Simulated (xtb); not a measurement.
CHCl3, quintet, at a GFN2-xTB geometry of the parent state (a higher spin typed on purpose: for a closed-shell molecule this is an excited state).

The xtb input:
```
$ xtb mol.xyz --gfn 0 --chrg 0 --uhf 4 --json

# file mol.xyz
5

C     -0.00102295     0.00710830     0.48100116
H     -0.00334391     0.02323614     1.57233262
Cl     0.00925814     1.67396575    -0.11215631
Cl     1.44662035    -0.84673105    -0.07184825
Cl    -1.45532076    -0.83111035    -0.07825071
```

Q: What does this run give for the partial charges in atom order, total energy?

A: 
The partial charges in atom order comes out as C1 0.23, H2 0.09, Cl3 -0.11, Cl4 -0.11, Cl5 -0.11 and the total energy is -15.0931 Eh. GFN0-xTB takes these charges from a charge-equilibration model that sees only the geometry and the total charge, so they don't respond to the quintet spin. The energy is for thermally smeared occupations, with one electron shared evenly by a degenerate pair of orbitals, not for a single quintet configuration.
